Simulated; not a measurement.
# Four-centre ligand exchange

Start structure (AlH5O, closed shell), relaxed at PBE0-D4/def2-TZVP:

Al1  (-0.185, -0.863, 0.079)
H2  (1.377, -1.218, 0.133)
H3  (-0.902, -0.865, -1.355)
H4  (-1.072, -1.170, 1.364)
H5  (1.004, 1.382, 0.226)
O6  (0.070, 1.150, 0.167)
H7  (-0.290, 1.584, -0.614)
(Å)

The step: AlH₃ + H₂O → AlH₃O ([OH][AlH2]) + H₂; bonds formed: H2–H5; dative contacts that become bonds: Al1–O6; bonds broken: Al1–H2, H5–O6. Computed with an electronic-structure code (basis: def2-TZVPP and def2-QZVPP); correlated methods freeze the cores. Extrapolation: Hartree–Fock as exp(−7.88 √X), correlation as X^−2.97. Energies below are by CCSD(T) at an estimated basis limit (MP2 extrapolated from triple and quadruple zeta, plus CCSD(T) − MP2 in triple zeta).

Problem. What are the electronic barrier and the energy of the step, from the start structure to the end structure? (Judge from chemistry; the value comes from the calculation.)

Solution. The calculation gives: Barrier 16.28 kcal/mol; step energy -10.44 kcal/mol (downhill); reverse barrier, their difference, 26.71 kcal/mol. Barrier and step energy count from the start structure, the reverse barrier from the end structure.

The saddle point: One imaginary mode of 1243i cm⁻¹.
```csv
pair,start (Å),saddle (Å),end (Å)
Al1–O6,2.03,1.87,1.70
H2–H5,2.63,1.07,0.75
Al1–H2,1.60,1.77,2.38
H5–O6,0.96,1.23,3.07
```

Zero-point energy (harmonic, PBE0-D4): ZPE is 28.18 kcal/mol at the start and 26.04 kcal/mol at the saddle, so the barrier goes from 16.28 to 14.14 kcal/mol.

First-order rate constant out of the start structure at 298 K by transition-state theory, with harmonic vibrational free energies alone and no tunnelling: ΔA‡ = 14.94 kcal/mol, so k = (kB T/h) exp(−ΔA‡/kB T) ≈ 10^2 s⁻¹ (an order of magnitude at best: rotation, the number of equivalent paths and anharmonicity are left out).

No T1 diagnostic of these runs exceeds 0.013.

The step is the kind of ligand exchange by which a precursor binds to a hydroxyl group, or is hydrolysed, in atomic layer deposition of oxides.

Labels in which every atom is bracketed show which atoms are joined, not bond orders.

For scale, one of the runs: CCSD(T)/def2-TZVPP, 143 basis functions, launched by `dft run in.yaml --threads 2 --pin off --events-out ev --progress --plain --max-ram 4352MiB`. The run took 6 s on 2 CPU threads of an Intel Xeon Platinum 8488C (shared host), with 0.81 GiB of host memory at its peak.
